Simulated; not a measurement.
## A small benchmark: atomisation enthalpy at 298 K

8 molecules with nitrogen; the atomisation enthalpy at 298 K in kJ/mol, computed less measured. Shapes, held fixed at every level: PBE0-D4/def2-TZVP. Flexible molecules stand in one conformer, not always the lowest. Thermal terms are harmonic and unscaled (PBE0-D4/def2-TZVP); the spin-orbit lowering of the free atoms is taken from their spectra. Programs: an electronic-structure code. Measured values: Active Thermochemical Tables, CRC Handbook of Chemistry and Physics.

Levels: A = HF/def2-SVP; B = wB97M-V/def2-TZVPP; C = MP2/def2-TZVPP.

```csv
molecule,from tabulated heats,A,B,C
HNC (SMILES [C-]#[NH+]),1215,-449,+13,-11
N2H3 (hydrazinyl radical),1374,-619,+23,-65
C2H3N (acetonitrile),2486,-741,+6,-15
C3H4N2 (imidazole),3835,-1240,+26,-11
C2H4N2S2 (dithiooxamide),3722,-1393,+25,-45
C4H5N (cyclopropanecarbonitrile),4247,-1203,+9,-17
C5H7N (SMILES Cn1cccc1),5480,-1494,+19,-23
C4H9NO (butyramide),5833,-1623,+15,-68
```

(1) Sum up the errors.

Results:

(1) 
```csv
level,kind,mean error,mean absolute error,worst case
HF/def2-SVP,Hartree–Fock,-1095.2,1095.2,C4H9NO
wB97M-V/def2-TZVPP,range-separated hybrid,+17.0,17.0,C3H4N2
MP2/def2-TZVPP,perturbation theory,-31.9,31.9,C4H9NO
```

On this set wB97M-V/def2-TZVPP has the smallest mean absolute error and HF/def2-SVP the largest. HF/def2-SVP is too low in 8 of 8; wB97M-V/def2-TZVPP is too high in 8 of 8; MP2/def2-TZVPP is too low in 8 of 8. Heats of the atoms come from ATcT where it has them. The levels differ in basis as well as in method. For HF/def2-SVP the error tends to grow with the atomisation enthalpy. Hartree–Fock lacks correlation and underbinds. Correlated wave functions converge slowly with the basis. Open shells run unrestricted. The set is small.

Run times: 32 timed runs behind this (inputs of 3 to 15 atoms) took 0.2 s to 4.8 min of wall time each (median 6.8 s), on 2 to 4 threads of various AMD EPYC, Arm Neoverse and Intel Xeon processors, plus one NVIDIA H100 GPU for 4 of the runs. The hosts and some GPUs were shared, and the program was a development build.
